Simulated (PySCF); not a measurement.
A species of formula C4H6F2 has this rotational fingerprint, computed with PySCF, PBE0-D3(BJ)/def2-SVP geometry optimisation, gas phase:

| Property | Result |
| --- | --- |
| Rotational constants | A = 6371, B = 2038, C = 1869 MHz |
| Dipole components | \|μa\| = 0.71 D, \|μb\| = 1.08 D, \|μc\| = 1.24 D |
| Inertial defect | -56.81 u·Å² |
| κ | -0.92 |

Task: Which structure is it? (One computed conformer of each.)
A. `[CH3:1]/[CH:2]=[CH:3]\[CH:4]([F:5])[F:6]` with C2–C3–C4–F5 70°
B. `[F:1][CH2:2][C:3]1([F:4])[CH2:5][CH2:6]1` with F1–C2–C3–F4 180°
C. `[CH2:1]=[CH:2][CH2:3][CH:4]([F:5])[F:6]` with C1–C2–C3–C4 -122°, C2–C3–C4–F5 -60°
D. `[CH3:1][C@H:2]([F:3])/[CH:4]=[CH:5]\[F:6]` with C1–C2–C4–C5 -110°

Result: D. It is C[C@H](F)/C=C\F, a near-prolate asymmetric top, point group C1. The candidates at the same level (rigid rotor, commonest isotopes):

```tsv
SMILES	A (MHz)	B (MHz)	C (MHz)	μa (D)	μb (D)	μc (D)	Δ (u·Å²)	point group	rotor
C/C=C\C(F)F	6976	2240	1867	2.36	0.56	0.74	-27.38	C1	asymmetric top
FCC1(F)CC1	5351	3162	2400	0.06	0.11	0.00	-43.70	Cs	asymmetric top
C[C@H](F)/C=C\F	6371	2038	1869	0.71	1.08	1.24	-56.81	C1	near-prolate asymmetric top
C=CCC(F)F	8086	1950	1676	1.69	0.63	0.47	-20.05	C1	near-prolate asymmetric top
```

`FCC1(F)CC1` has B 55 % too high; `C=CCC(F)F` has A 27 % too high; `C/C=C\C(F)F` has B 10 % too high. No structure here is proved a minimum.

Time and hardware: 4 timed runs behind this (PBE0-D3(BJ)/def2-SVP geometry optimisation; inputs of 12 atoms) needed 31 to 87 s of wall time each, on one thread of Arm Neoverse N1 or Arm Neoverse V2 (where recorded). Some hosts were shared, so the times are rough.
